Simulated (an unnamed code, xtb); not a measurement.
# CO2S−: which of two conformers lies lower

Structure a is the doublet with the links of `O=[C]S[O-]` and structure b is the doublet with the links of `O=[C]S[O-]`. Both are isolated ions in the gas phase, relaxed with PBE0-D3(BJ)/def2-SVPD.

a (Å):

```yaml
atoms:
  - { symbol: C, position_ang: [-0.1787, -0.0136, -0.2769] }
  - { symbol: O, position_ang: [-1.2935, -0.4277, -0.4659] }
  - { symbol: O, position_ang: [1.0010, -1.6165, 1.6436] }
  - { symbol: S, position_ang: [1.1700, -0.3884, 0.6900] }
```

b (Å):

```yaml
atoms:
  - { symbol: C, position_ang: [-0.9932, 0.3266, -0.7571] }
  - { symbol: O, position_ang: [1.2090, -1.1804, -0.2758] }
  - { symbol: O, position_ang: [-2.1200, 0.6822, -1.0076] }
  - { symbol: S, position_ang: [-0.3075, -1.2472, -0.6191] }
```

Task: Estimate which is lower in electronic energy at CCSD(T)/def2-SVPD + ΔMP2/def2-TZVPPD, and by roughly how much.

Result: The CCSD(T)/def2-SVPD + ΔMP2/def2-TZVPPD calculation puts structure a lower, by 2.8 kcal/mol.

How the difference moves with the method:

```
                               level               geometry  E(b) − E(a) (kcal/mol)  departure from the last row (kcal/mol)  job, with rough time for the two
               PBE0-D3(BJ)/def2-SVPD  PBE0-D3(BJ)/def2-SVPD                      +2.8                                     0.0                optimisation, 60 s
                        HF/def2-SVPD  PBE0-D3(BJ)/def2-SVPD                      +0.6                                    −2.2           part of the CCSD(T) run
                       MP2/def2-SVPD  PBE0-D3(BJ)/def2-SVPD                      +3.1                                    +0.2           part of the CCSD(T) run
                   CCSD(T)/def2-SVPD  PBE0-D3(BJ)/def2-SVPD                      +2.6                                    −0.3                      single point
CCSD(T)/def2-SVPD + ΔMP2/def2-TZVPPD  PBE0-D3(BJ)/def2-SVPD                      +2.8                                                        single point, 60 s
```

The levels shown agree on the order. The largest departure from CCSD(T)/def2-SVPD + ΔMP2/def2-TZVPPD is that of HF/def2-SVPD, 2.2 kcal/mol. Levels run at GFN2-xTB geometries aren't shown. The last row adds to CCSD(T) the change of the MP2 difference between the two basis sets, here +0.3 kcal/mol.

With harmonic frequencies from PBE0-D3(BJ)/def2-SVPD (ideal gas, rigid rotor, one conformer each, 298.15 K, 1 atm): on the last row, ΔE + ΔZPE = +2.6, ΔH = +2.7, ΔG = +2.8 kcal/mol.

Open shells are spin-unrestricted. The correlated steps freeze 8 core orbitals. Programs: unnamed code; the last row on 2 threads of Intel(R) Xeon(R) Processor @ 2.50GHz (Skylake/Cascade Lake) on a shared host.
